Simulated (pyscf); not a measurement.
H₃Si–SiH₂–GeH₃ → germylene (GeH₂) [singlet] + disilane (H₃Si–SiH₃), a 1,1-elimination (singlet surface; Ge–Si, Ge–H broken, H–Si formed). Structures and frequencies: ωB97X-D3(BJ)/def2-SVP in PySCF. Energies in kcal/mol from the reactant's lowest minimum found.

AM1 to PM7: differences of heats of formation from MOPAC, which are fitted to 298 K values and so differ in kind from electronic energies by zero-point and thermal terms. 

Task: In single points PM7 puts the saddle at 54.7 kcal/mol and the reaction energy at +87.6 kcal/mol. Should these be trusted to within a few kcal/mol? Compare with ωB97M-D3(BJ)/def2-TZVP.

Result: ωB97M-D3(BJ)/def2-TZVP gives ΔE‡ = 37.8 kcal/mol and ΔE = +42.0 kcal/mol. PM7 lies 16.8 kcal/mol over it in the barrier and 45.6 kcal/mol over it in the reaction energy, so on this step it does not hold to within 3.0 kcal/mol. ωB97M-D3(BJ)/def2-TZVP has limits of its own. On the product side the descent ends in an adduct with a Ge–Si contact, 13.7 kcal/mol under the separated species and 3.7 kcal/mol under the saddle at ωB97X-D3(BJ)/def2-TZVP. At ωB97M-D3(BJ) the saddle lies under the separated products, which points to a path from their complex (located at ωB97X-D3(BJ) alone), and parting the products costs more than the saddle. What is counted as broken (Ge–Si) persists as a longer contact in the product adduct; parting that adduct is a step of its own. At ωB97X-D3(BJ)/def2-TZVP the barrier from the zero used here is 40.7 kcal/mol. One saddle was located; it need not be the lowest between these sides. In the def2 sets elements up to Kr have no core potential.
